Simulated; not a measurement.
Relaxation of C$_{2}$H$_{7}$FN$_{2}$ (12 atoms, charge 0, multiplicity 1), to a largest force component of 0.02 eV/Å in at most 40 steps.

The calculation used RKS B3LYP-D4/STO-3G.

```xyz
12
Properties=species:S:1:pos:R:3
N -1.243 -0.777 0.183
C 0.088 -0.544 0.654
C 0.770 0.664 -0.025
N 0.671 0.710 -1.456
F 0.256 1.795 0.470
H -1.808 0.149 0.345
H -1.718 -1.444 0.745
H 0.691 -1.441 0.440
H 0.069 -0.371 1.781
H 1.871 0.667 0.257
H 0.826 -0.217 -1.803
H -0.397 0.754 -1.557
```

Q: Where does it end, and by what steps?

A: It converged. Limits of this set-up: minimal basis. After 9 steps the energy has fallen by 0.940 eV; H12 moved furthest, 0.53 Å.

```tsv
step	energy less start (eV)	largest force component (eV/Å)	accepted
0	0.0000	3.830	yes
1	-0.7882	1.137	yes
2	-0.8750	0.469	yes
3	-0.9010	0.692	yes
4	-0.9215	0.424	yes
5	-0.9240	0.405	yes
6	-0.9352	0.171	yes
7	-0.9398	0.067	yes
8	-0.9404	0.037	yes
9	-0.9405	0.011	yes
```

```xyz
12
Properties=species:S:1:pos:R:3
N -1.304 -0.606 0.097
C 0.076 -0.509 0.721
C 0.816 0.709 0.004
N 0.473 0.736 -1.479
F 0.386 1.915 0.589
H -1.877 0.158 0.556
H -1.740 -1.494 0.475
H 0.618 -1.447 0.500
H 0.068 -0.357 1.821
H 1.925 0.599 0.125
H 1.111 0.000 -1.902
H -0.476 0.242 -1.472
```

Run time: 25 s on 1 thread of Arm Neoverse V1, on a shared host, peak memory 0.12 GiB.
